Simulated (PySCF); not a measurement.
formaldehyde (CH2O), SMILES O=C. Heavy atoms are numbered as in [CH2:1]=[O:2]. Hydrogens are named by the atom that carries them.

Geometry optimised at r2SCAN-D4/def2-TZVPD.

Calculation: r2SCAN/def2-TZVPD in PySCF.

Mulliken values depend strongly on the basis, most of all with diffuse functions as here. ESP charges are fitted to the potential on shells at 1.4 to 2.0 van der Waals radii. Atomic charges (e), one atom of each kind:

```csv
atom,ESP fit,Mulliken,IAO,meta-Löwdin
C1 (CH2),0.34,0.00,0.14,0.19
O2,-0.38,-0.38,-0.36,-0.34
H on C1,0.02,0.19,0.11,0.08
```
